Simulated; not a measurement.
Input for the program: R-PBE0/def2-TZVPPD on CH3F (SMILES CF) with ghost functions, monomers drawn apart or pushed together. Files ending in .json are basis or fitting sets from the Basis Set Exchange.

Input:
```yaml
crystal:
  periodic: [false, false, false]
  atoms:
    - {symbol: C, position_ang: [0.29852236, 0.20907290, 4.35335331]}
    - {symbol: F, position_ang: [0.83696294, -0.85256025, 3.62301604]}
    - {symbol: H, position_ang: [1.11946932, 0.78325467, 4.78292453]}
    - {symbol: H, position_ang: [-0.28948119, 0.82888804, 3.67669492]}
    - {symbol: H, position_ang: [-0.33233070, -0.20001296, 5.14250147]}
basis:
  gaussian:
    orbitals: def2-TZVPPD.json
    ghost_atoms:
      - {symbol: S, position_ang: [-1.01864321, 0.17603342, -0.21559395]}
      - {symbol: H, position_ang: [0.06164805, 0.84854057, -0.64360260]}
      - {symbol: H, position_ang: [-0.30103800, -0.53718022, 0.66928767]}
hamiltonian:
  xc: {name: PBE0}
scf: {lower_state_search: off}
```

Program output:

```
WARN dft: RAYON_NUM_THREADS=2 ignored (pool sized by the plan → 2); use --threads N
Functional definition: PBE0
these checks for a lower state are left out or cut short: stability, starts, cluster_reference, orbital_swaps, neighbouring_geometries, increment
integrals: 0.10 GiB planned
967 factors; their error is unknown
mean field: 0.88 GiB planned
mean field evaluation 1: about -3798.2525 eV, gradient 3.1e1 eV
mean field evaluation 2: about -3798.3219 eV, gradient 3.1e1 eV
mean field evaluation 4: about -3800.2363 eV, gradient 1.7e0 eV
mean field evaluation 8: about -3800.2405 eV, gradient 1.1e-2 eV
mean field evaluation 16: about -3800.2373 eV, gradient 3.8e-6 eV
mean field -3800.23734630 eV, -139.6561465833 hartree, gradient 3.8e-6 eV, S^2 0.000000; 0 other end points of the search recorded, 0 dependent functions left out
reference -3800.23737478 eV, -139.6561476298 hartree; 9, 9 occupied and 204, 204 virtual orbitals, 967 factors
Total energy: -3800.23737478 eV, -139.6561476298 hartree
Checks for a lower state left out: stability, starts, cluster_reference, orbital_swaps, neighbouring_geometries, increment
```

The calculation finished and met its thresholds.

Cost: very roughly 2.2 core-seconds.
